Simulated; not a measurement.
Program: an electronic-structure code.

input.yaml

```yaml
crystal:
  periodic: [false, false, false]
  atoms:
    - { symbol: "N", position_ang: [-0.329524, 1.214783, -0.457018] }
    - { symbol: C, position_ang: [0.49947, 0.488461, 0.532576] }
    - { symbol: C, position_ang: [0.699338, -0.866128, 0.608918] }
    - { symbol: O, position_ang: [-0.213951, -1.498207, -0.40656] }
    - { symbol: H, position_ang: [-0.596727, 0.457121, -1.108408] }
    - { symbol: H, position_ang: [-1.236833, 1.457444, -0.013284] }
    - { symbol: H, position_ang: [1.087543, 1.1643, 1.177736] }
    - { symbol: H, position_ang: [0.090674, -2.417774, -0.33396] }
total_charge: -1
basis:
  gaussian: { orbitals: "6-31G*" }
hamiltonian:
  xc: pbe
  dispersion: d4
neb:
  order_check: false
  images: 7
  f_tol: 0.05
  max_iterations: 6
  final_atoms:
    - { symbol: "N", position_ang: [-0.71515793, 1.13139244, -0.05810736] }
    - { symbol: C, position_ang: [0.44649947, 0.47688776, 0.58723102] }
    - { symbol: C, position_ang: [0.81201393, -0.84153546, 0.49229485] }
    - { symbol: O, position_ang: [-0.10108549, -1.47381657, -0.52323128] }
    - { symbol: H, position_ang: [-1.21256013, 0.32471567, -0.4727443] }
    - { symbol: H, position_ang: [-0.37999133, 1.6417473, -0.89832213] }
    - { symbol: H, position_ang: [0.97185535, 1.13945195, 1.29730878] }
    - { symbol: H, position_ang: [0.17841612, -2.39884308, -0.42442956] }
  initial_path: idpp
  optimiser: quickmin
```

Command:

```bash
$ dft run input.yaml --threads 1 --pin off --max-ram 2048MiB --backend cpu --events-out ev --progress --plain --runs-dir out
```

Task: What happens when this is run?

Result: The input was rejected before any iteration.

```
Error: YAML parse error: error: line 33 column 14: unknown variant `quickmin`, expected one of quadratic_models, fire, lbfgs
  --> <input>:33:14
   |
31 |     - { symbol: H, position_ang: [0.17841612, -2.39884308, -0.42442956] }
32 |   initial_path: idpp
33 |   optimiser: quickmin
   |              ^ unknown variant `quickmin`, expected one of quadratic_models, fire, lbfgs
```

The PBE-D4/6-31G* path search behind this (8 atoms in its input) lasted 0.02 s of wall time on one thread of Arm Neoverse V2. The host was shared, so the time is rough. The program was a development build.
